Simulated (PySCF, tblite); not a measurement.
Isomers of C5H9O (doublet state). Method: GFN2-xTB as coded in tblite; computed harmonic values from a numerical Hessian at the method's own geometry, unscaled. The method is semi-empirical: single wavenumbers can be off by several per cent or more. One conformer each. Open shells enter through the occupations alone, without spin polarisation, and single modes of such species can be off by tens of per cent.

Electronic energies: B3LYP/pcH-1 single points on the GFN2-xTB geometries (PySCF, gas phase).

```tsv
SMILES	electronic energy, lowest = 0 (kJ/mol)
O[C@@H]1[CH]CCC1	81.7
CCC[CH]C=O	39.7
C[C](C)C(C)=O	0.0
```

Problem. How do GFN2-xTB zero-point energies change the relative energies?

Solution. 
```json
{"SMILES": "C[C](C)C(C)=O", "ZPE (kJ/mol)": "328.1", "of it from modes above 1550 cm⁻¹": "171.5", "electronic (kJ/mol)": "0.0", "with ZPE, lowest = 0 (kJ/mol)": "0.0", "lowest mode (cm⁻¹)": "75", "rings": "0"}
{"SMILES": "CCC[CH]C=O", "ZPE (kJ/mol)": "329.7", "of it from modes above 1550 cm⁻¹": "169.6", "electronic (kJ/mol)": "39.7", "with ZPE, lowest = 0 (kJ/mol)": "41.3", "lowest mode (cm⁻¹)": "37", "rings": "0"}
{"SMILES": "O[C@@H]1[CH]CCC1", "ZPE (kJ/mol)": "334.5", "of it from modes above 1550 cm⁻¹": "163.1", "electronic (kJ/mol)": "81.7", "with ZPE, lowest = 0 (kJ/mol)": "88.1", "lowest mode (cm⁻¹)": "111", "rings": "1"}
```

The zero-point energies span 6.4 kJ/mol, from `C[C](C)C(C)=O` to `O[C@@H]1[CH]CCC1`. The order is unchanged.

Problem. And how do the electronic energies of GFN2-xTB itself compare?

Solution. `C[C](C)C(C)=O` 0.0; `CCC[CH]C=O` 54.7; `O[C@@H]1[CH]CCC1` 33.0 kJ/mol, lowest = 0. Against the energies above, taken from the same isomer `C[C](C)C(C)=O`, the largest difference is 48.7 kJ/mol.

Wall time of the runs with 15 atoms in the input: PySCF (3 runs), 37 to 69 s each. They ran on one thread of various Arm Neoverse processors. The times give a sense of scale. The hosts were shared, so the times are rough.
